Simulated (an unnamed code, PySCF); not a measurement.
Breaking the C1–C2 bond in C2H4O (SMILES CC=O) (multiplicity 1 held, fragments rigid). Energies count from the point at 1.500 Å.
Geometry at that point (charge 0, multiplicity 1):
```xyz
7

C     -1.150     0.208    -0.113
C      0.319     0.275     0.184
O      1.111    -0.593    -0.071
H     -1.430     1.046    -0.758
H     -1.716     0.325     0.816
H     -1.407    -0.735    -0.592
H      0.656     1.214     0.676
```

U- levels take the lowest unrestricted solution at each point, which mixes spins at long bonds. Active spaces are followed from a long bond inwards. Left out are points that failed, MP2 points that dive below the minimum, coupled-cluster points behind a jump of the amplitudes or a sharp parting from full CI or MRCI, small-basis points behind a change of solution, and semi-empirical points at long bonds. Levels need not reach the same state.

Correlated levels freeze the cores. Rows in 6-31G* carry no dispersion term and start afresh at each structure (6-31G* with six Cartesian d functions).

Programs: unnamed code; PySCF for 6-31G* rows. Values without a source in brackets are computed.

Energies in kcal/mol.

```csv
R (Å),U-HF/6-31G*,U-PBE/cc-pVTZ,U-B3LYP/6-31G*,"FIC-MRCISD+Q on CASSCF(2,2)/cc-pVTZ"
1.200,58.7,51.5,55.5,54.7
1.350,10.9,9.7,10.7,10.3
1.500,0.0,0.0,0.0,0.0
1.650,6.3,4.6,4.7,5.3
1.800,20.2,15.0,(withheld),17.0
2.026,45.4,33.0,35.5,37.4
2.251,64.6,50.0,54.4,55.9
2.626,74.7,73.1,79.7,77.8
3.001,76.9,87.9,(withheld),89.3
3.451,77.6,94.3,94.4,94.9
4.051,77.9,96.7,(withheld),96.9
4.801,78.1,97.4,left out,97.4
```

Problem. What belongs in the gaps?

Solution. 
- 1.800, U-B3LYP/6-31G*: 15.8
- 3.001, U-B3LYP/6-31G*: 90.2
- 4.051, U-B3LYP/6-31G*: 96.1

Doubts at one or more of the structures used: a spin-contaminated determinant (U-HF/6-31G*, U-PBE/cc-pVTZ, U-B3LYP/6-31G*).
